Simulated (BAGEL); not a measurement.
**UHF/STO-3G (density fitting with cc-pvqz-jkfit) run of BH2 (boron dihydride)**

Aim: the vertical ionisation energy of BH2 (boron dihydride) at UHF/STO-3G (density fitting with cc-pvqz-jkfit), from 2 runs. 

Program for the calculation: BAGEL 1.2.2.

6 further runs of the same task are left out: 6 set aside as unsound or not needed.

## 1. The system as given

The species is BH2 (3 atoms), meant as a doublet with charge 0. SMILES: `[BH2]`. Geometry: relaxed at PBE0-D4/def2-TZVP.

Bond lengths: B1–H2 1.191 Å, B1–H3 1.191 Å. Angles: H2–B1–H3 129.4°.

## 2. A single-point energy at UHF/STO-3G (density fitting with cc-pvqz-jkfit)

calc.json reads:

```json
{ "bagel": [

{
  "title": "molecule",
  "basis": "sto-3g",
  "df_basis": "cc-pvqz-jkfit",
  "angstrom": true,
  "geometry": [
    { "atom": "B", "xyz": [       0.265070,      -0.167660,       0.129730 ] },
    { "atom": "H", "xyz": [       0.292070,       1.014920,       0.270850 ] },
    { "atom": "H", "xyz": [      -0.557150,      -0.847260,      -0.400590 ] }
  ]
},

{ "title": "uhf", "nopen": 1 },

{ "title": "print", "file": "orbitals.molden", "orbitals": true }

]}
```

Run with:

```
$ BAGEL_NUM_THREADS=1 BAGEL calc.json > calc.out
```

The program printed:

```text
* using 1 threads per process

  ===============================================================
  ===============================================================

  *** Geometry ***

  { "atom" : "B", "xyz" : [      0.500910,     -0.316831,      0.245154 ] },
  { "atom" : "H", "xyz" : [      0.551932,      1.917921,      0.511832 ] },
  { "atom" : "H", "xyz" : [     -1.052861,     -1.601089,     -0.757005 ] },

  Number of auxiliary basis functions:      208

  Since a DF basis is specified, we compute 2- and 3-index integrals:
    o Being stored without compression. Storage requirement is 0.000 GB

  Number of basis functions:        7
  Number of electrons      :        7

    * METHOD: MOLECULE                             0.01

  *** Open-shell HF ***

  === Nuclear Repulsion ===
     4.6877732076

      * DIIS with orbital gradients will be used.

  === UHF iteration (sto-3g) ===
      0        -25.37832613          0.05311481           0.00
      1        -25.40317715          0.02087788           0.00
      2        -25.40723883          0.00876235           0.00
      3        -25.40829582          0.00057220           0.00
      4        -25.40836623          0.00014732           0.00
      5        -25.40838056          0.00005627           0.00
      6        -25.40838447          0.00000975           0.00
      7        -25.40838529          0.00000867           0.00
      8        -25.40838542          0.00000181           0.00
      9        -25.40838542          0.00000002           0.00
     10        -25.40838542          0.00000001           0.00
     11        -25.40838542          0.00000000           0.00
    * SCF iteration converged.

    * S^2 (UHF) is 0.7518

    * Permanent dipole moment:
           (   -0.041149,     0.026027,    -0.020140) a.u.

    * METHOD: UHF                                  0.01

    * METHOD: PRINT                                0.00

  ===============================================================
```

Run time: 0.18 s. Hardware: 1 thread of AMD EPYC 9R45 (Zen 5), shared host.

## 3. The singlet cation

input.json reads:

```json
{ "bagel" : [

{
  "title" : "molecule",
  "basis" : "sto-3g",
  "df_basis" : "cc-pvqz-jkfit",
  "angstrom" : "true",
  "geometry" : [
    { "atom" : "B", "xyz" : [       0.265070,      -0.167660,       0.129730 ] },
    { "atom" : "H", "xyz" : [       0.292070,       1.014920,       0.270850 ] },
    { "atom" : "H", "xyz" : [      -0.557150,      -0.847260,      -0.400590 ] }
  ]
},

{ "title" : "hf", "charge" : 1 },

{ "title" : "print", "file" : "orbitals.molden", "orbitals" : "true" }

]}
```

Run with:

```
$ BAGEL_NUM_THREADS=1 BAGEL input.json > input.out
```

The program printed:

```text
* using 1 threads per process

  ===============================================================
  ===============================================================

  *** Geometry ***

  { "atom" : "B", "xyz" : [      0.500910,     -0.316831,      0.245154 ] },
  { "atom" : "H", "xyz" : [      0.551932,      1.917921,      0.511832 ] },
  { "atom" : "H", "xyz" : [     -1.052861,     -1.601089,     -0.757005 ] },

  Number of auxiliary basis functions:      208

  Since a DF basis is specified, we compute 2- and 3-index integrals:
    o Being stored without compression. Storage requirement is 0.000 GB

  Number of basis functions:        7
  Number of electrons      :        7

    * METHOD: MOLECULE                             0.01

  *** RHF ***

  === Nuclear Repulsion ===
     4.6877732076

      * DIIS with orbital gradients will be used.

  === RHF iteration (sto-3g) ===
      0        -25.10054895          0.04118348           0.00
      1        -25.13763857          0.00951637           0.00
      2        -25.13953399          0.00269639           0.00
      3        -25.13967863          0.00015660           0.00
      4        -25.13967903          0.00001009           0.00
      5        -25.13967903          0.00000033           0.00
      6        -25.13967903          0.00000001           0.00
    * SCF iteration converged.

    * Permanent dipole moment:
           (   -0.361419,     0.228600,    -0.176887) a.u.

    * METHOD: HF                                   0.01

    * METHOD: PRINT                                0.00

  ===============================================================
```

It took 0.18 s on 1 thread of AMD EPYC 9R45 (Zen 5), shared host.

## 4. Results

Level: UHF/STO-3G (density fitting with cc-pvqz-jkfit).

| quantity | value |
| --- | --- |
| doublet BH2: total energy | -25.40839 Eh |
| doublet BH2: dipole moment | 0.13 D |
| doublet BH2: ⟨S²⟩ | 0.752 |
| singlet cation: total energy | -25.13968 Eh |
| singlet cation: HOMO energy | -23.55 eV |
| singlet cation: LUMO energy | -6.51 eV |
| singlet cation: HOMO–LUMO gap | 17.04 eV |
| vertical ionisation energy (to the singlet cation) | 7.312 eV |

In words: The vertical ionisation energy comes to 7.31 eV (705 kJ/mol). In a minimal basis such a difference can be off by several eV, whatever the method.
